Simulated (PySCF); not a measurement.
# C2H5FS: hydrogen fluoride and thiirane

The system is a cluster of hydrogen fluoride and thiirane, neutral, singlet.

Parts: 1 = hydrogen fluoride (F), atoms 1–2; 2 = thiirane (C1CS1), atoms 3–9.

Z-matrix (Å and degrees, atoms numbered from 1):
```
F 
H   1 0.9422
C   2 2.6101  1 106.77
C   3 1.4741  2 74.23  1 96.05
S   4 1.8183  3 66.11  2 57.48
H   3 1.0936  4 117.37  5 105.58
H   3 1.0939  6 116.00  4 -149.10
H   4 1.0940  3 118.58  6 -148.08
H   4 1.0938  8 116.00  3 -148.25
```

In these coordinates H2···S5 is 2.141 Å. Part 2 is then moved rigidly along that line, all else held; at short range other atoms may come into contact.

The starting structure comes from a short search with a few starts; no frequency run checks that it is a minimum, and another way of binding may lie lower.

Computed with PySCF: PBE0-D3(BJ)/def2-TZVP interaction energy, counterpoise and uncorrected, gas phase. Geometry: PBE0-D3(BJ)/def2-SVP.

Energies in kcal/mol, cluster less frozen parts; CP is counterpoise-corrected.

(1) The points computed are H2···S5 (Å) = 1.713, 1.820, 1.927, 2.034, 2.141, 2.248, 2.355, 2.676, 3.212, 4.282, 6.423. At which is the CP energy lowest, and how does the curve run?

Answers

(1) At 2.248, with -8.58 kcal/mol.
```tsv
H2···S5 (Å)	CP	uncorrected	dispersion
1.713	1.52	0.21	-1.00
1.820	-3.46	-4.70	-0.98
1.927	-6.38	-7.57	-0.95
2.034	-7.92	-9.05	-0.93
2.141	-8.54	-9.63	-0.90
2.248	-8.58	-9.62	-0.87
2.355	-8.26	-9.25	-0.84
2.676	-6.45	-7.28	-0.72
3.212	-3.63	-4.17	-0.51
4.282	-1.07	-1.20	-0.18
6.423	-0.18	-0.18	-0.02
```

The 11 runs took 100 s in all, one thread each of Arm Neoverse V1 on a shared host, launched as `OMP_NUM_THREADS=1 python cluster_run.py task.json out`.
